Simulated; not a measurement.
Born–Oppenheimer molecular dynamics of C3H6FN (11 atoms, charge 0, multiplicity 1). It starts at the highest image of a converged band. Of that band: Neighbouring images differ by up to 2.6 eV, so the band resolves the path poorly. A vibrational analysis at the climbing image gives one clearly imaginary mode, 2061i cm⁻¹: a first-order saddle point.

Method: RKS B3LYP-D4/6-31G.

- ensemble: NVE (velocity Verlet)
- time step: 0.5 fs
- steps asked: 200
- starting velocities drawn for: 300 K
- seed: 3356

First frame:

```xyz
11
Properties=species:S:1:pos:R:3
C -0.515 0.635 1.194
C -0.010 0.711 -0.254
C 0.761 -0.383 -0.763
N -0.029 -1.356 -1.176
F 2.127 -0.459 -0.951
H -1.379 1.296 1.320
H 0.247 0.946 1.924
H -0.834 -0.380 1.459
H -0.900 -0.442 -0.913
H 0.331 1.707 -0.539
H 0.267 -2.333 -1.280
```

**Question.** How far do the bonds stretch over the last three quarters of this one trajectory? (Pairs bonded in most of those frames.)

**Answer.** 
| bond | mean (Å) | spread (Å) | shortest | longest |
| --- | --- | --- | --- | --- |
| C1–C2 | 1.563 | 0.063 | 1.45 | 1.68 |
| C1–H6 | 1.099 | 0.014 | 1.08 | 1.13 |
| C1–H7 | 1.102 | 0.029 | 1.05 | 1.16 |
| C1–H8 | 1.098 | 0.011 | 1.08 | 1.12 |
| C2–C3 | 1.538 | 0.094 | 1.43 | 1.72 |
| C2–H9 | 1.166 | 0.136 | 0.94 | 1.37 |
| C2–H10 | 1.112 | 0.064 | 1.00 | 1.27 |
| C3–N4 | 1.268 | 0.048 | 1.19 | 1.34 |
| C3–F5 | 1.488 | 0.111 | 1.26 | 1.63 |
| N4–H11 | 1.031 | 0.034 | 0.97 | 1.10 |

Mean temperature of the second half: 1491 K. The conserved energy stayed within 1.1 meV per atom of its start (net change 0.24 meV per atom), so the integration is sound. The kinetic energy rose, since the run started high on the potential surface and went downhill. A run of 0.1 ps of so small a system gives no equilibrium averages. The orbitals stay closed-shell, which can raise the energy where a bond breaks towards radicals; this wasn't checked here. Limits of this set-up: no polarisation functions.

Time of the run: 6.9 min on 1 thread of Arm Neoverse V2 (shared host), peak memory 0.12 GiB.
